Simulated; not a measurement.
A nudged elastic band was laid between two geometries of C4H6O2 (12 atoms, charge 0, multiplicity 1).

These are results of RKS PBE0-D4/def2-SVP, not measurements.

| Property | Result |
| --- | --- |
| movable images | 5 |
| climbing image | yes |
| spring | 5.0 eV/Å² |
| optimiser | quadratic models (default) |
| start path | through a guess of the saddle point |
| force threshold | 0.5 eV/Å |
| iteration limit | 60 |
| end points | relaxed |

First end point:

```xyz
12
Properties=species:S:1:pos:R:3
C 0.126 -0.894 1.097
C -0.013 0.158 0.039
C 1.250 0.770 -0.483
O 2.346 0.320 -0.289
C -1.169 0.206 -0.877
O -1.056 1.113 0.182
H 0.767 -1.710 0.734
H -0.858 -1.297 1.373
H 0.601 -0.472 1.994
H 1.077 1.703 -1.080
H -1.063 0.626 -1.887
H -1.932 -0.577 -0.771
```

Last end point:

```xyz
12
Properties=species:S:1:pos:R:3
C 0.149 -0.817 1.037
C -0.189 0.272 0.054
C 0.840 1.140 -0.559
O 2.002 0.553 -0.413
C -1.378 0.145 -0.834
O -1.414 0.959 0.288
H 0.875 -1.519 0.606
H -0.757 -1.365 1.331
H 0.597 -0.384 1.944
H 2.670 1.108 -0.837
H -1.391 0.657 -1.804
H -1.928 -0.805 -0.778
```

What changes between the two ends?

Bonds broken: C3–H10. Bonds formed: O4–H10.

What energy profile does the band end with?

The run converged. The highest image is number 4 of 0 to 6, 356.9 kJ/mol above the first end and 131.2 kJ/mol above the last; the last end lies 225.7 kJ/mol above the first. The threshold of 0.5 eV/Å is loose, so the images may lie well off the minimum-energy path. Neighbouring images differ by up to 1.7 eV, so the band resolves the path poorly. The order of the stationary point at the top wasn't checked. The orbitals stay closed-shell, which can raise the energy where a bond breaks towards radicals; this wasn't checked here.

```tsv
image	path coordinate (Å)	energy (kJ/mol)	C3–H10 (Å)	O4–H10 (Å)
0	0.00	0.0	1.12	2.04
1	0.38	6.6	1.12	2.01
2	0.76	47.3	1.11	1.88
3	1.14	195.6	1.12	1.56
4	1.52	356.9	1.25	1.17
5	1.96	256.0	1.63	0.97
6	2.40	225.7	1.85	0.97
```

What is the geometry of the highest image?


```xyz
12
Properties=species:S:1:pos:R:3
C 0.131 -0.838 1.077
C -0.144 0.243 0.071
C 1.006 0.956 -0.513
O 2.165 0.396 -0.388
C -1.301 0.164 -0.862
O -1.316 1.021 0.239
H 0.891 -1.528 0.684
H -0.787 -1.394 1.312
H 0.519 -0.399 2.008
H 2.080 1.419 -0.950
H -1.248 0.647 -1.844
H -1.919 -0.742 -0.798
```

The band took 9 iterations and roughly 4 core-minutes.

Time of the run: 2.2 min on 2 threads of Arm Neoverse V2, with other jobs on the host, peak memory 0.26 GiB.
